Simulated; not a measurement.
Input file for the program: R-CCSD(T)/aug-cc-pV(T+d)Z on H2O (SMILES O) with ghost functions. Files ending in .json are basis or fitting sets from the Basis Set Exchange.

Input:
```yaml
crystal:
  periodic: [false, false, false]
  atoms:
    - {symbol: O, position_ang: [0.09649005, -0.38124144, 0.07613971]}
    - {symbol: H, position_ang: [0.78542324, -0.95395377, -0.27665189]}
    - {symbol: H, position_ang: [0.56608962, 0.32634946, 0.53390192]}
basis:
  gaussian:
    orbitals: aug-cc-pV_T+d_Z.json
    ghost_atoms:
      - {symbol: Si, position_ang: [-0.44985290, -0.94146581, 3.20650872]}
      - {symbol: Cl, position_ang: [0.93344213, 0.61430628, 3.12635062]}
      - {symbol: H, position_ang: [-0.71248953, -1.18489845, 4.63989567]}
      - {symbol: H, position_ang: [0.15207057, -2.13748881, 2.59347543]}
      - {symbol: H, position_ang: [-1.68010388, -0.51844864, 2.52033430]}
magnetization: {spin_polarized: false}
correlation: {method: ccsd_t, electrons: outside_noble_gas}
scf: {lower_state_search: off}
```

Problem. Predict the final total energy.

Solution. -76.3426 hartree (reference determinant -76.0602, T1 diagnostic 0.010).

Problem. How many basis functions does it have, and what does it roughly cost on one machine?

Solution. 271 functions; around 6 core-minutes (rough).
